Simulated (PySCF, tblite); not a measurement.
# H₅O₂F, a solvent cluster: infrared bands, interaction energy, NMR shifts, spin-spin couplings and electronic excitations, part 3 of 4

tblite 0.8.0 and PySCF 2.14.0. Atoms count from 0, parts from 1. Earlier steps stand in the parts before.

### 9 Counterpoise and decomposition: PBE0-D4/def2-TZVPD

The job: settings as JSON, then the geometry in Å.

```
{"job": {"kind": "inter", "xc": "PBE0", "basis": "def2-TZVPD", "disp": "d4"}, "charge": 0, "multiplicity": 1, "parts": [{"atoms": "0-2", "charge": 0, "multiplicity": 1}, {"atoms": "3-5", "charge": 0, "multiplicity": 1}, {"atoms": "6-7", "charge": 0, "multiplicity": 1}]}
O      0.260463     0.159849    -0.276072
H     -0.676577     0.144095    -0.484768
H      0.333039    -0.055760     0.667104
O      1.860186     2.196899     0.485495
H      2.752389     2.171570     0.129418
H      1.306768     1.639890    -0.100629
F      1.217331     0.618279     2.322837
H      1.569523     1.303616     1.747358
```

With the program's defaults for keys left out, this is: PBE0-D4/def2-TZVPD interaction energy, counterpoise and uncorrected, gas phase.

Standard output:

```text
part 1, own basis, geometry of the cluster
coarse grid: 2328 points
cycle   1  E = -76.3041281494  dE = -1.121e-02  |g| = 6.567e-01  |ddm| = 8.998e-01
cycle   2  E = -76.1862842857  dE =  1.178e-01  |g| = 1.039e+00  |ddm| = 7.276e-01
cycle   3  E = -76.3817945980  dE = -1.955e-01  |g| = 3.156e-02  |ddm| = 4.411e-01
cycle   4  E = -76.3819800992  dE = -1.855e-04  |g| = 5.903e-03  |ddm| = 1.619e-02
cycle   5  E = -76.3819853018  dE = -5.203e-06  |g| = 7.906e-04  |ddm| = 2.503e-03
final grid: 21952 points
cycle   6  E = -76.3807401851  dE = -1.537e-05  |g| = 3.382e-03  |ddm| = 8.850e-03
cycle   7  E = -76.3807382874  dE =  1.898e-06  |g| = 4.649e-03  |ddm| = 3.129e-03
cycle   8  E = -76.3807418449  dE = -3.557e-06  |g| = 2.625e-04  |ddm| = 1.933e-03
cycle   9  E = -76.3807418565  dE = -1.156e-08  |g| = 2.254e-05  |ddm| = 1.081e-04
cycle  10  E = -76.3807418566  dE = -9.663e-11  |g| = 3.339e-06  |ddm| = 1.287e-05
converged SCF energy = -76.3807418566

part 2, own basis, geometry of the cluster
coarse grid: 2328 points
cycle   1  E = -76.3038488952  dE = -1.763e-02  |g| = 6.563e-01  |ddm| = 8.976e-01
cycle   2  E = -76.1835882464  dE =  1.203e-01  |g| = 1.045e+00  |ddm| = 7.308e-01
cycle   3  E = -76.3816754788  dE = -1.981e-01  |g| = 3.180e-02  |ddm| = 4.440e-01
cycle   4  E = -76.3818642240  dE = -1.887e-04  |g| = 5.970e-03  |ddm| = 1.630e-02
cycle   5  E = -76.3818695472  dE = -5.323e-06  |g| = 8.022e-04  |ddm| = 2.517e-03
final grid: 21952 points
cycle   6  E = -76.3804212170  dE = -1.588e-05  |g| = 3.311e-03  |ddm| = 7.411e-03
cycle   7  E = -76.3804194070  dE =  1.810e-06  |g| = 4.532e-03  |ddm| = 3.039e-03
cycle   8  E = -76.3804227937  dE = -3.387e-06  |g| = 2.834e-04  |ddm| = 1.897e-03
cycle   9  E = -76.3804228072  dE = -1.343e-08  |g| = 2.546e-05  |ddm| = 1.151e-04
cycle  10  E = -76.3804228073  dE = -1.241e-10  |g| = 3.517e-06  |ddm| = 1.441e-05
converged SCF energy = -76.3804228073

part 3, own basis, geometry of the cluster
coarse grid: 1712 points
cycle   1  E = -100.3497374894  dE = -6.154e-02  |g| = 4.999e-01  |ddm| = 6.134e-01
cycle   2  E = -100.3025672630  dE =  4.717e-02  |g| = 7.801e-01  |ddm| = 5.299e-01
cycle   3  E = -100.3915705511  dE = -8.900e-02  |g| = 2.378e-02  |ddm| = 3.028e-01
cycle   4  E = -100.3916541900  dE = -8.364e-05  |g| = 4.851e-03  |ddm| = 1.033e-02
cycle   5  E = -100.3916568969  dE = -2.707e-06  |g| = 3.969e-04  |ddm| = 1.456e-03
final grid: 16976 points
cycle   6  E = -100.3931637824  dE = -2.283e-05  |g| = 2.713e-03  |ddm| = 8.382e-03
cycle   7  E = -100.3931628332  dE =  9.493e-07  |g| = 3.792e-03  |ddm| = 2.298e-03
cycle   8  E = -100.3931648067  dE = -1.974e-06  |g| = 1.006e-04  |ddm| = 1.398e-03
cycle   9  E = -100.3931648081  dE = -1.344e-09  |g| = 1.959e-05  |ddm| = 3.988e-05
cycle  10  E = -100.3931648081  dE = -5.514e-11  |g| = 3.138e-06  |ddm| = 9.814e-06
converged SCF energy = -100.3931648081

part 1, own basis, relaxed alone
coarse grid: 2328 points
cycle   1  E = -76.3044327514  dE = -5.298e-03  |g| = 6.571e-01  |ddm| = 9.011e-01
cycle   2  E = -76.1882116504  dE =  1.162e-01  |g| = 1.036e+00  |ddm| = 7.256e-01
cycle   3  E = -76.3820340652  dE = -1.938e-01  |g| = 3.132e-02  |ddm| = 4.396e-01
cycle   4  E = -76.3822163688  dE = -1.823e-04  |g| = 5.864e-03  |ddm| = 1.606e-02
cycle   5  E = -76.3822215078  dE = -5.139e-06  |g| = 7.850e-04  |ddm| = 2.507e-03
final grid: 21952 points
cycle   6  E = -76.3808944858  dE = -1.508e-05  |g| = 3.441e-03  |ddm| = 9.302e-03
cycle   7  E = -76.3808925301  dE =  1.956e-06  |g| = 4.741e-03  |ddm| = 3.312e-03
cycle   8  E = -76.3808962282  dE = -3.698e-06  |g| = 2.521e-04  |ddm| = 1.960e-03
cycle   9  E = -76.3808962388  dE = -1.063e-08  |g| = 2.398e-05  |ddm| = 1.101e-04
cycle  10  E = -76.3808962389  dE = -1.115e-10  |g| = 3.289e-06  |ddm| = 1.513e-05
converged SCF energy = -76.3808962389

part 2, own basis, relaxed alone: E = -76.3808962389 (as before)

part 3, own basis, relaxed alone
coarse grid: 1712 points
cycle   1  E = -100.3540610254  dE = -3.605e-02  |g| = 4.957e-01  |ddm| = 6.253e-01
cycle   2  E = -100.3145446104  dE =  3.952e-02  |g| = 7.430e-01  |ddm| = 5.125e-01
cycle   3  E = -100.3937821295  dE = -7.924e-02  |g| = 2.284e-02  |ddm| = 2.892e-01
cycle   4  E = -100.3938576954  dE = -7.557e-05  |g| = 4.204e-03  |ddm| = 9.787e-03
cycle   5  E = -100.3938596789  dE = -1.983e-06  |g| = 3.554e-04  |ddm| = 1.247e-03
final grid: 16976 points
cycle   6  E = -100.3948393399  dE = -1.850e-05  |g| = 3.975e-03  |ddm| = 7.423e-03
cycle   7  E = -100.3948374387  dE =  1.901e-06  |g| = 5.465e-03  |ddm| = 3.334e-03
cycle   8  E = -100.3948414783  dE = -4.040e-06  |g| = 1.000e-04  |ddm| = 2.001e-03
cycle   9  E = -100.3948414796  dE = -1.297e-09  |g| = 1.786e-05  |ddm| = 3.949e-05
cycle  10  E = -100.3948414796  dE = -4.881e-11  |g| = 3.044e-06  |ddm| = 1.028e-05
converged SCF energy = -100.3948414796

cluster
final grid: 60880 points
cycle   1  E = -253.1856260688  dE = -3.355e-02  |g| = 6.257e-02  |ddm| = 4.418e-01
cycle   2  E = -253.1863756522  dE = -7.496e-04  |g| = 4.320e-02  |ddm| = 9.232e-02
cycle   3  E = -253.1866309015  dE = -2.552e-04  |g| = 1.553e-02  |ddm| = 2.417e-02
cycle   4  E = -253.1866664424  dE = -3.554e-05  |g| = 3.063e-03  |ddm| = 8.024e-03
cycle   5  E = -253.1866683410  dE = -1.899e-06  |g| = 3.780e-04  |ddm| = 2.908e-03
cycle   6  E = -253.1866683652  dE = -2.425e-08  |g| = 8.790e-05  |ddm| = 2.404e-04
cycle   7  E = -253.1866683660  dE = -7.461e-10  |g| = 6.215e-05  |ddm| = 6.492e-05
cycle   8  E = -253.1866683666  dE = -6.361e-10  |g| = 5.066e-06  |ddm| = 2.892e-05
converged SCF energy = -253.1866683666

part 1 in the basis of the cluster
final grid: 60880 points
cycle   1  E = -76.3808416773  dE = -1.045e-04  |g| = 9.277e-04  |ddm| = 1.655e-01
cycle   2  E = -76.3808420946  dE = -4.173e-07  |g| = 3.189e-04  |ddm| = 9.450e-03
cycle   3  E = -76.3808420901  dE =  4.513e-09  |g| = 3.787e-04  |ddm| = 7.026e-04
cycle   4  E = -76.3808421139  dE = -2.387e-08  |g| = 1.545e-05  |ddm| = 2.013e-04
cycle   5  E = -76.3808421140  dE = -4.069e-11  |g| = 8.761e-07  |ddm| = 1.156e-05
converged SCF energy = -76.3808421140

part 2 in the basis of the cluster
final grid: 60880 points
cycle   1  E = -76.3805745255  dE = -1.547e-04  |g| = 1.300e-03  |ddm| = 1.883e-01
cycle   2  E = -76.3805751867  dE = -6.611e-07  |g| = 4.420e-04  |ddm| = 1.075e-02
cycle   3  E = -76.3805751756  dE =  1.103e-08  |g| = 5.335e-04  |ddm| = 9.414e-04
cycle   4  E = -76.3805752231  dE = -4.744e-08  |g| = 2.169e-05  |ddm| = 2.487e-04
cycle   5  E = -76.3805752232  dE = -7.988e-11  |g| = 1.475e-06  |ddm| = 1.370e-05
converged SCF energy = -76.3805752232

part 3 in the basis of the cluster
final grid: 60880 points
cycle   1  E = -100.3932594086  dE = -9.904e-05  |g| = 7.206e-04  |ddm| = 1.429e-01
cycle   2  E = -100.3932596072  dE = -1.985e-07  |g| = 1.196e-04  |ddm| = 7.092e-03
cycle   3  E = -100.3932596068  dE =  3.212e-10  |g| = 1.491e-04  |ddm| = 4.686e-04
cycle   4  E = -100.3932596099  dE = -3.087e-09  |g| = 1.486e-05  |ddm| = 6.313e-05
cycle   5  E = -100.3932596099  dE = -2.851e-11  |g| = 5.498e-07  |ddm| = 7.103e-06
converged SCF energy = -100.3932596099

Interaction energy (kcal/mol)
  counterpoise      -20.939
  uncorrected       -21.165
  dispersion part    -0.865
  deformation         1.445
  binding           -19.494

Decomposition of the uncorrected value (kcal/mol)
  electrostatic     -36.489
  Pauli              37.894
  orbital           -21.706
  dispersion         -0.865

Charge of each part in the cluster: 0.020 0.026 -0.046
```

It took 11 s on 1 thread of AMD EPYC 7R13, shared host; peak memory 0.52 GiB.

In short: -20.94 kcal/mol with counterpoise, basis-set superposition error 0.23.

### 10 Interaction energy: LC-wPBE-D3(BJ)/def2-SVPD

The job: settings as JSON, then the geometry in Å.

```
{"job": {"kind": "inter", "xc": "LC-wPBE", "basis": "def2-SVPD", "disp": "d3bj"}, "charge": 0, "multiplicity": 1, "parts": [{"atoms": "0-2", "charge": 0, "multiplicity": 1}, {"atoms": "3-5", "charge": 0, "multiplicity": 1}, {"atoms": "6-7", "charge": 0, "multiplicity": 1}]}
O      0.260463     0.159849    -0.276072
H     -0.676577     0.144095    -0.484768
H      0.333039    -0.055760     0.667104
O      1.860186     2.196899     0.485495
H      2.752389     2.171570     0.129418
H      1.306768     1.639890    -0.100629
F      1.217331     0.618279     2.322837
H      1.569523     1.303616     1.747358
```

Method: LC-wPBE-D3(BJ)/def2-SVPD interaction energy, counterpoise and uncorrected, gas phase.

Standard output:

```text
part 1, own basis, geometry of the cluster
coarse grid: 2328 points
cycle   1  E = -76.2605104833  dE = -1.013e-01  |g| = 5.630e-01  |ddm| = 1.345e+00
cycle   2  E = -76.2640816513  dE = -3.571e-03  |g| = 5.751e-01  |ddm| = 6.318e-01
cycle   3  E = -76.3216243474  dE = -5.754e-02  |g| = 2.850e-02  |ddm| = 3.056e-01
cycle   4  E = -76.3217754457  dE = -1.511e-04  |g| = 4.647e-03  |ddm| = 2.010e-02
cycle   5  E = -76.3217849337  dE = -9.488e-06  |g| = 8.018e-04  |ddm| = 8.241e-03
final grid: 21952 points
cycle   6  E = -76.3391480325  dE = -9.131e-06  |g| = 8.286e-04  |ddm| = 8.114e-03
cycle   7  E = -76.3391482357  dE = -2.032e-07  |g| = 1.680e-04  |ddm| = 9.247e-04
cycle   8  E = -76.3391482497  dE = -1.403e-08  |g| = 8.800e-05  |ddm| = 2.904e-04
cycle   9  E = -76.3391482514  dE = -1.689e-09  |g| = 3.375e-05  |ddm| = 6.296e-05
cycle  10  E = -76.3391482518  dE = -3.534e-10  |g| = 5.794e-06  |ddm| = 3.756e-05
converged SCF energy = -76.3391482518

part 2, own basis, geometry of the cluster
coarse grid: 2328 points
cycle   1  E = -76.2602981558  dE = -1.097e-01  |g| = 5.629e-01  |ddm| = 1.339e+00
cycle   2  E = -76.2633547628  dE = -3.057e-03  |g| = 5.776e-01  |ddm| = 6.325e-01
cycle   3  E = -76.3215316076  dE = -5.818e-02  |g| = 2.853e-02  |ddm| = 3.065e-01
cycle   4  E = -76.3216849098  dE = -1.533e-04  |g| = 4.655e-03  |ddm| = 2.022e-02
cycle   5  E = -76.3216943807  dE = -9.471e-06  |g| = 8.052e-04  |ddm| = 8.275e-03
final grid: 21952 points
cycle   6  E = -76.3388691348  dE = -8.660e-06  |g| = 8.454e-04  |ddm| = 7.450e-03
cycle   7  E = -76.3388693259  dE = -1.912e-07  |g| = 3.193e-04  |ddm| = 8.938e-04
cycle   8  E = -76.3388693419  dE = -1.601e-08  |g| = 2.383e-04  |ddm| = 3.734e-04
cycle   9  E = -76.3388693530  dE = -1.109e-08  |g| = 2.199e-05  |ddm| = 1.338e-04
cycle  10  E = -76.3388693533  dE = -2.954e-10  |g| = 4.697e-06  |ddm| = 3.786e-05
converged SCF energy = -76.3388693533

part 3, own basis, geometry of the cluster
coarse grid: 1712 points
cycle   1  E = -100.2743385696  dE = -1.452e-01  |g| = 4.335e-01  |ddm| = 9.284e-01
cycle   2  E = -100.2799054711  dE = -5.567e-03  |g| = 4.415e-01  |ddm| = 4.773e-01
cycle   3  E = -100.3087805957  dE = -2.888e-02  |g| = 2.795e-02  |ddm| = 2.140e-01
cycle   4  E = -100.3088814041  dE = -1.008e-04  |g| = 3.937e-03  |ddm| = 1.646e-02
cycle   5  E = -100.3088851293  dE = -3.725e-06  |g| = 4.289e-04  |ddm| = 5.690e-03
final grid: 16976 points
cycle   6  E = -100.3247530380  dE = -1.344e-05  |g| = 5.436e-03  |ddm| = 1.094e-02
cycle   7  E = -100.3247522388  dE =  7.992e-07  |g| = 5.802e-03  |ddm| = 5.587e-03
cycle   8  E = -100.3247570902  dE = -4.851e-06  |g| = 9.844e-05  |ddm| = 2.707e-03
cycle   9  E = -100.3247570953  dE = -5.149e-09  |g| = 1.777e-05  |ddm| = 1.651e-04
cycle  10  E = -100.3247570955  dE = -2.346e-10  |g| = 1.701e-06  |ddm| = 3.224e-05
converged SCF energy = -100.3247570955

part 1, own basis, relaxed alone
coarse grid: 2328 points
cycle   1  E = -76.2604789259  dE = -9.322e-02  |g| = 5.637e-01  |ddm| = 1.350e+00
cycle   2  E = -76.2644858273  dE = -4.007e-03  |g| = 5.738e-01  |ddm| = 6.325e-01
cycle   3  E = -76.3216828254  dE = -5.720e-02  |g| = 2.859e-02  |ddm| = 3.056e-01
cycle   4  E = -76.3218348887  dE = -1.521e-04  |g| = 4.652e-03  |ddm| = 1.993e-02
cycle   5  E = -76.3218444328  dE = -9.544e-06  |g| = 7.962e-04  |ddm| = 8.183e-03
final grid: 21952 points
cycle   6  E = -76.3392301809  dE = -8.822e-06  |g| = 8.241e-04  |ddm| = 7.946e-03
cycle   7  E = -76.3392303698  dE = -1.890e-07  |g| = 2.231e-04  |ddm| = 9.171e-04
cycle   8  E = -76.3392303816  dE = -1.172e-08  |g| = 1.848e-04  |ddm| = 3.333e-04
cycle   9  E = -76.3392303879  dE = -6.369e-09  |g| = 2.391e-05  |ddm| = 1.024e-04
cycle  10  E = -76.3392303883  dE = -4.027e-10  |g| = 4.893e-06  |ddm| = 3.835e-05
converged SCF energy = -76.3392303883

part 2, own basis, relaxed alone: E = -76.3392303883 (as before)

part 3, own basis, relaxed alone
coarse grid: 1712 points
cycle   1  E = -100.2782127382  dE = -1.129e-01  |g| = 4.290e-01  |ddm| = 9.598e-01
cycle   2  E = -100.2850019159  dE = -6.789e-03  |g| = 4.215e-01  |ddm| = 4.670e-01
cycle   3  E = -100.3110488799  dE = -2.605e-02  |g| = 2.802e-02  |ddm| = 2.067e-01
cycle   4  E = -100.3111526373  dE = -1.038e-04  |g| = 3.645e-03  |ddm| = 1.637e-02
cycle   5  E = -100.3111565340  dE = -3.897e-06  |g| = 4.185e-04  |ddm| = 5.573e-03
final grid: 16976 points
cycle   6  E = -100.3262224070  dE = -1.248e-05  |g| = 4.197e-03  |ddm| = 1.048e-02
cycle   7  E = -100.3262219349  dE =  4.721e-07  |g| = 4.335e-03  |ddm| = 4.322e-03
cycle   8  E = -100.3262245586  dE = -2.624e-06  |g| = 9.025e-05  |ddm| = 2.042e-03
cycle   9  E = -100.3262245633  dE = -4.656e-09  |g| = 1.559e-05  |ddm| = 1.656e-04
cycle  10  E = -100.3262245634  dE = -1.720e-10  |g| = 2.013e-06  |ddm| = 2.806e-05
converged SCF energy = -100.3262245634

cluster
final grid: 60880 points
cycle   1  E = -253.0323302218  dE = -3.233e-02  |g| = 7.004e-02  |ddm| = 6.779e-01
cycle   2  E = -253.0348817396  dE = -2.552e-03  |g| = 2.927e-02  |ddm| = 1.576e-01
cycle   3  E = -253.0351573112  dE = -2.756e-04  |g| = 2.028e-02  |ddm| = 4.480e-02
cycle   4  E = -253.0352533437  dE = -9.603e-05  |g| = 2.910e-03  |ddm| = 2.357e-02
cycle   5  E = -253.0352566452  dE = -3.301e-06  |g| = 9.462e-04  |ddm| = 4.771e-03
cycle   6  E = -253.0352568857  dE = -2.406e-07  |g| = 4.894e-04  |ddm| = 1.308e-03
cycle   7  E = -253.0352569511  dE = -6.538e-08  |g| = 4.647e-05  |ddm| = 5.801e-04
cycle   8  E = -253.0352569526  dE = -1.440e-09  |g| = 1.381e-05  |ddm| = 1.684e-04
cycle   9  E = -253.0352569527  dE = -9.783e-11  |g| = 7.780e-06  |ddm| = 4.628e-05
converged SCF energy = -253.0352569527

part 1 in the basis of the cluster
final grid: 60880 points
cycle   1  E = -76.3398611800  dE = -7.158e-04  |g| = 5.683e-03  |ddm| = 3.303e-01
cycle   2  E = -76.3398755371  dE = -1.436e-05  |g| = 9.767e-04  |ddm| = 4.772e-02
cycle   3  E = -76.3398761004  dE = -5.633e-07  |g| = 2.169e-04  |ddm| = 1.015e-02
cycle   4  E = -76.3398761103  dE = -9.920e-09  |g| = 1.331e-04  |ddm| = 6.905e-04
cycle   5  E = -76.3398761140  dE = -3.704e-09  |g| = 9.467e-06  |ddm| = 3.510e-04
cycle   6  E = -76.3398761140  dE = -6.347e-11  |g| = 2.624e-06  |ddm| = 5.370e-05
converged SCF energy = -76.3398761140

part 2 in the basis of the cluster
final grid: 60880 points
cycle   1  E = -76.3397717657  dE = -9.058e-04  |g| = 6.080e-03  |ddm| = 3.280e-01
cycle   2  E = -76.3397868068  dE = -1.504e-05  |g| = 9.913e-04  |ddm| = 4.639e-02
cycle   3  E = -76.3397873819  dE = -5.750e-07  |g| = 1.425e-04  |ddm| = 1.024e-02
cycle   4  E = -76.3397873885  dE = -6.667e-09  |g| = 1.199e-04  |ddm| = 9.094e-04
cycle   5  E = -76.3397873913  dE = -2.735e-09  |g| = 1.060e-05  |ddm| = 2.116e-04
cycle   6  E = -76.3397873913  dE = -7.236e-11  |g| = 2.737e-06  |ddm| = 5.463e-05
converged SCF energy = -76.3397873913

part 3 in the basis of the cluster
final grid: 60880 points
cycle   1  E = -100.3254763496  dE = -7.251e-04  |g| = 4.399e-03  |ddm| = 2.758e-01
cycle   2  E = -100.3254845666  dE = -8.217e-06  |g| = 8.000e-04  |ddm| = 3.037e-02
cycle   3  E = -100.3254848435  dE = -2.769e-07  |g| = 5.241e-04  |ddm| = 4.972e-03
cycle   4  E = -100.3254848830  dE = -3.943e-08  |g| = 7.379e-05  |ddm| = 3.951e-04
cycle   5  E = -100.3254848844  dE = -1.426e-09  |g| = 5.491e-06  |ddm| = 1.856e-04
cycle   6  E = -100.3254848844  dE = -1.924e-11  |g| = 1.219e-06  |ddm| = 2.048e-05
converged SCF energy = -100.3254848844

Interaction energy (kcal/mol)
  counterpoise      -19.901
  uncorrected       -21.398
  dispersion part    -1.007
  deformation         1.199
  binding           -18.702

Decomposition of the uncorrected value (kcal/mol)
  electrostatic     -36.797
  Pauli              38.530
  orbital           -22.124
  dispersion         -1.007

Charge of each part in the cluster: 0.019 0.026 -0.045
```

It took 8.7 s on 1 thread of AMD EPYC 7R13, shared host; peak memory 0.48 GiB.

In short: -19.90 kcal/mol with counterpoise, basis-set superposition error 1.50.

(Continued in part 4 of 4.)
